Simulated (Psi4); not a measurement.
# UTPSS/aug-cc-pVDZ run of AlNH2Cl (SMILES [NH2][Al][Cl]), part 2 of 2

Psi4 1.11. The steps go on from the part before.

## Step 3: The quartet at the same level

File alclh2n.xyz:

```xyz
5
AlClH2N
N     -0.549400     0.461700    -0.232000
Al     0.402600    -0.291600     1.049100
Cl     1.907000    -1.649700     0.440800
H     -1.293600     1.123300    -0.083500
H     -0.416600     0.282700    -1.215900
```

File run_ase.py:

```python
import numpy as np
from ase.calculators.psi4 import Psi4
from ase.io import read

a = read('alclh2n.xyz')
calc = Psi4(atoms=a, method='tpss', basis='aug-cc-pVDZ', memory='2200MB', num_threads=1, charge=0, multiplicity=4, label='alclh2n', reference='uks')
calc.psi4.set_options({'puream': True, 'e_convergence': 1e-09, 'd_convergence': 1e-08, 'scf_type': 'pk', 'dft_radial_points': 99, 'dft_spherical_points': 590, 'maxiter': 100})
a.calc = calc

print(f'energy: {a.get_potential_energy():.6f} eV')
```

The run is started by

```sh
$ python run_ase.py
```

alclh2n.dat:

```text
=> Loading Basis Set <=

    Name: AUG-CC-PVDZ
    Role: ORBITAL
    Keyword: BASIS

         ---------------------------------------------------------
                                   SCF
                              UKS Reference
                        1 Threads,   2098 MiB Core
         ---------------------------------------------------------

  ==> Geometry <==

    Molecular point group: c1
    Full point group: C1

    Geometry (in Angstrom), charge = 0, multiplicity = 4:

       Center              X                  Y                   Z               Mass
    ------------   -----------------  -----------------  -----------------  -----------------
         N           -1.423226745413     1.201399449377    -0.734279924263    14.003074004430
         AL          -0.471226745413     0.448099449377     0.546820075737    26.981538530000
         CL           1.033173254587    -0.910000550623    -0.061479924263    34.968852682000
         H           -2.167426745413     1.862999449377    -0.585779924263     1.007825032230
         H           -1.290426745413     1.022399449377    -1.718179924263     1.007825032230

  Running in c1 symmetry.

  Rotational constants: A =      0.93283  B =      0.12195  C =      0.10785 [cm^-1]
  Rotational constants: A =  27965.66062  B =   3655.97428  C =   3233.28432 [MHz]
  Nuclear repulsion =  119.524169334353630

  Charge       = 0
  Multiplicity = 4
  Electrons    = 39
  Nalpha       = 21
  Nbeta        = 18

  ==> Algorithm <==

  SCF Algorithm Type is PK.
  DIIS enabled.
  MOM disabled.
  Fractional occupation disabled.
  Guess Type is SAD.
  Energy threshold   = 1.00e-09
  Density threshold  = 1.00e-08
  Integral threshold = 1.00e-12

  ==> Primary Basis <==

  Basis Set: AUG-CC-PVDZ
    Blend: AUG-CC-PVDZ
    Number of shells: 41
    Number of basis functions: 95
    Number of Cartesian functions: 101
    Spherical Harmonics?: true
    Max angular momentum: 2

  ==> DFT Potential <==

   => LibXC <=

    Version 7.1.2

   => Composite Functional: TPSS <=

    TPSS Meta-GGA XC Functional

    Deriv               =              1
    GGA                 =           TRUE
    Meta                =           TRUE

    Exchange Hybrid     =          FALSE
    MP2 Hybrid          =          FALSE

   => Exchange Functionals <=

    1.0000   XC_MGGA_X_TPSS

   => Correlation Functionals <=

    1.0000   XC_MGGA_C_TPSS

   => LibXC Density Thresholds  <==

    XC_MGGA_C_TPSS:  1.00E-15
    XC_MGGA_X_TPSS:  1.00E-15

   => Molecular Quadrature <=

    Radial Scheme          =       TREUTLER
    Pruning Scheme         =           NONE
    Nuclear Scheme         =       TREUTLER

    Blocking Scheme        =         OCTREE
    BS radius alpha        =              1
    Pruning alpha          =              1
    Radial Points          =             99
    Spherical Points       =            590
    Total Points           =         283317
    Total Blocks           =           2143
    Max Points             =            256
    Max Functions          =             95
    Weights Tolerance      =       1.00E-15

  ==> Integral Setup <==

  Using in-core PK algorithm.
   Calculation information:
      Number of atoms:                   5
      Number of AO shells:              41
      Number of primitives:            145
      Number of atomic orbitals:       101
      Number of basis functions:        95

      Integral cutoff                 1.00e-12
      Number of threads:                 1

  Performing in-core PK
  Using 20798160 doubles for integral storage.
  We computed 368167 shell quartets total.
  Whereas there are 371091 unique shell quartets.

  ==> DiskJK: Disk-Based J/K Matrices <==

    J tasked:                  Yes
    K tasked:                   No
    wK tasked:                  No
    Memory [MiB]:              621
    Schwarz Cutoff:          1E-12

  Cached 50.0% of DFT collocation blocks in 0.879 [GiB].

  Minimum eigenvalue in the overlap matrix is 4.1679796836E-04.
  Reciprocal condition number of the overlap matrix is 5.3773574494E-05.
    Using symmetric orthogonalization.

  ==> Pre-Iterations <==

  SCF Guess: Superposition of Atomic Densities via on-the-fly atomic UHF (no occupation information).

   -------------------------
    Irrep   Nso     Nmo
   -------------------------
     A         95      95
   -------------------------
    Total      95      95
   -------------------------

  ==> Iterations <==

                        Total Energy        Delta E     RMS |[F,P]|

   @UKS iter SAD:  -758.22933531028741   -7.58229e+02   0.00000e+00
   @UKS iter   1:  -757.89295270134130    3.36383e-01   1.13032e-02 ADIIS/DIIS
   @UKS iter   2:  -753.98395045984387    3.90900e+00   2.18349e-02 ADIIS/DIIS
   @UKS iter   3:  -758.39211144828073   -4.40816e+00   2.83972e-03 ADIIS/DIIS
   @UKS iter   4:  -758.30551934180414    8.65921e-02   5.48534e-03 ADIIS/DIIS
   @UKS iter   5:  -758.44610477384902   -1.40585e-01   3.22687e-03 ADIIS/DIIS
   @UKS iter   6:  -758.49449097420984   -4.83862e-02   1.98058e-03 ADIIS/DIIS
   @UKS iter   7:  -758.52118130721135   -2.66903e-02   7.56953e-04 ADIIS/DIIS
   @UKS iter   8:  -758.52363031957475   -2.44901e-03   5.28564e-04 ADIIS/DIIS
   @UKS iter   9:  -758.52496124033155   -1.33092e-03   3.67951e-04 ADIIS/DIIS
   @UKS iter  10:  -758.52578065723981   -8.19417e-04   1.97448e-04 ADIIS/DIIS
   @UKS iter  11:  -758.52600726752939   -2.26610e-04   1.08393e-04 ADIIS/DIIS
   @UKS iter  12:  -758.52610689839298   -9.96309e-05   7.66633e-06 DIIS
   @UKS iter  13:  -758.52610645228003    4.46113e-07   1.10127e-05 DIIS
   @UKS iter  14:  -758.52610740426633   -9.51986e-07   3.27147e-06 DIIS
   @UKS iter  15:  -758.52610748336713   -7.91008e-08   6.75610e-07 DIIS
   @UKS iter  16:  -758.52610748706434   -3.69721e-09   4.46080e-08 DIIS
   @UKS iter  17:  -758.52610748705547    8.86757e-12   5.22891e-08 DIIS
   @UKS iter  18:  -758.52610748707536   -1.98952e-11   9.06147e-09 DIIS
  Energy and wave function converged.

  ==> Post-Iterations <==

   Electrons on quadrature grid:
      Nalpha   =   20.9999853563 ; deviation = -1.464e-05
      Nbeta    =   17.9999999538 ; deviation = -4.615e-08
      Ntotal   =   38.9999853101 ; deviation = -1.469e-05

   @Spin Contamination Metric:   4.406648573E-03
   @S^2 Expected:                3.750000000E+00
   @S^2 Observed:                3.754406649E+00
   @S   Expected:                1.500000000E+00
   @S   Observed:                1.500000000E+00

    Orbital Energies [Eh]
    ---------------------

    Alpha Occupied:

       1A   -101.003438     2A    -55.651140     3A    -14.236277
       4A     -9.242277     5A     -7.017320     6A     -7.016891
       7A     -7.012709     8A     -3.997167     9A     -2.568122
      10A     -2.567787    11A     -2.565100    12A     -0.911310
      13A     -0.761530    14A     -0.552367    15A     -0.488475
      16A     -0.386282    17A     -0.362892    18A     -0.309192
      19A     -0.300959    20A     -0.185467    21A     -0.081248

    Alpha Virtual:

      22A     -0.055687    23A     -0.017274    24A     -0.005729
      25A      0.005690    26A      0.012497    27A      0.021167
      28A      0.033891    29A      0.036821    30A      0.061329
      31A      0.065084    32A      0.076132    33A      0.076928
      34A      0.092514    35A      0.102033    36A      0.105238
      37A      0.108086    38A      0.117421    39A      0.138950
      40A      0.149371    41A      0.167736    42A      0.181649
      43A      0.198508    44A      0.233589    45A      0.236562
      46A      0.267089    47A      0.271417    48A      0.292843
      49A      0.299346    50A      0.321136    51A      0.325479
      52A      0.328940    53A      0.330864    54A      0.357671
      55A      0.373375    56A      0.390015    57A      0.414048
      58A      0.427553    59A      0.470011    60A      0.479772
      61A      0.485968    62A      0.532088    63A      0.545820
      64A      0.599785    65A      0.655782    66A      0.662878
      67A      0.678552    68A      0.709719    69A      0.734181
      70A      0.738654    71A      0.843415    72A      0.922361
      73A      0.927844    74A      0.952953    75A      1.100099
      76A      1.127064    77A      1.139011    78A      1.183400
      79A      1.197694    80A      1.219395    81A      1.312218
      82A      1.580070    83A      1.645847    84A      1.696419
      85A      1.718556    86A      1.842053    87A      1.883793
      88A      2.011946    89A      2.016801    90A      2.135488
      91A      2.198456    92A      2.287509    93A      2.376575
      94A      2.828120    95A      3.048423

    Beta Occupied:

       1A   -101.001282     2A    -55.647322     3A    -14.217114
       4A     -9.240361     5A     -7.015176     6A     -7.012093
       7A     -7.011329     8A     -3.991880     9A     -2.564108
      10A     -2.562079    11A     -2.556510    12A     -0.869639
      13A     -0.748729    14A     -0.540607    15A     -0.467154
      16A     -0.350465    17A     -0.295052    18A     -0.291572

    Beta Virtual:

      19A     -0.272025    20A     -0.129109    21A     -0.041752
      22A     -0.029445    23A     -0.004001    24A      0.009392
      25A      0.030126    26A      0.033806    27A      0.037933
      28A      0.050805    29A      0.056072    30A      0.072386
      31A      0.085171    32A      0.087679    33A      0.090321
      34A      0.103252    35A      0.111604    36A      0.111883
      37A      0.119218    38A      0.135316    39A      0.149351
      40A      0.167955    41A      0.181981    42A      0.192229
      43A      0.217772    44A      0.242091    45A      0.258243
      46A      0.283751    47A      0.290438    48A      0.313074
      49A      0.313525    50A      0.332383    51A      0.337698
      52A      0.343523    53A      0.351096    54A      0.378522
      55A      0.399598    56A      0.409807    57A      0.430249
      58A      0.444766    59A      0.479526    60A      0.503997
      61A      0.509476    62A      0.550021    63A      0.576490
      64A      0.621128    65A      0.674749    66A      0.679512
      67A      0.699899    68A      0.739064    69A      0.743738
      70A      0.756885    71A      0.853483    72A      0.930287
      73A      0.970106    74A      0.998259    75A      1.116188
      76A      1.140317    77A      1.149622    78A      1.198335
      79A      1.208961    80A      1.227688    81A      1.326874
      82A      1.600416    83A      1.669148    84A      1.708425
      85A      1.751578    86A      1.862224    87A      1.912470
      88A      2.042202    89A      2.058566    90A      2.170322
      91A      2.262294    92A      2.349284    93A      2.409713
      94A      2.876247    95A      3.100141

    Final Occupation by Irrep:
              A
    DOCC [    18 ]
    SOCC [     3 ]
    NA   [    21 ]
    NB   [    18 ]

  @UKS Final Energy:  -758.52610748707536

   => Energetics <=

    Nuclear Repulsion Energy =            119.5241693343536298
    One-Electron Energy =               -1285.2811664005855619
    Two-Electron Energy =                 461.8543960885759248
    DFT Exchange-Correlation Energy =     -54.6235065094193573
    Empirical Dispersion Energy =           0.0000000000000000
    VV10 Nonlocal Energy =                  0.0000000000000000
    Total Energy =                       -758.5261074870753646

  UHF NO Occupations:
  HONO-2 :   19  A 1.0000000
  HONO-1 :   20  A 1.0000000
  HONO-0 :   21  A 1.0000000
  LUNO+0 :   22  A 0.0007931
  LUNO+1 :   23  A 0.0007578
  LUNO+2 :   24  A 0.0002603
  LUNO+3 :   25  A 0.0001769

Computation Completed

Properties will be evaluated at   0.000000,   0.000000,   0.000000 [a0]

Properties computed using the SCF density matrix

 Multipole Moments:

 ------------------------------------------------------------------------------------
     Multipole            Electronic (a.u.)      Nuclear  (a.u.)        Total (a.u.)
 ------------------------------------------------------------------------------------

 L = 1.  Multiply by 2.5417464519 to convert [e a0] to [Debye]
 Dipole X            :          2.5774713           -3.7462745           -1.1688031
 Dipole Y            :         -2.1887699            3.1189524            0.9301825
 Dipole Z            :          1.1220046           -2.6086102           -1.4866055
 Magnitude           :                                                    2.1074478

 ------------------------------------------------------------------------------------

	total time  =         62 seconds =       1.03 minutes
```

The script printed:

```text
energy: -20640.546720 eV
```

It took 65 s on 1 thread of INTEL XEON PLATINUM 8581C at 2.10GHz (Emerald Rapids), shared host; peak memory 1.4 GiB.

## Step 4: Results

What follows sums up all 2 parts.

Level: UTPSS/aug-cc-pVDZ.

| quantity | value |
| --- | --- |
| doublet: total energy | -758.70892 Eh |
| doublet: dipole moment | 2.28 D |
| doublet: HOMO energy (highest over α and β) | -5.29 eV |
| doublet: LUMO energy (lowest over α and β) | -3.87 eV |
| doublet: ⟨S²⟩ | 0.752 |
| quartet: total energy | -758.52611 Eh |
| quartet: dipole moment | 5.36 D |
| quartet: HOMO energy (highest over α and β) | -2.21 eV |
| quartet: ⟨S²⟩ | 3.754 |
| vertical energy of the quartet above the doublet | 4.975 eV |

**Reading.** At this shape the quartet lies 4.97 eV (115 kcal/mol) above the doublet.
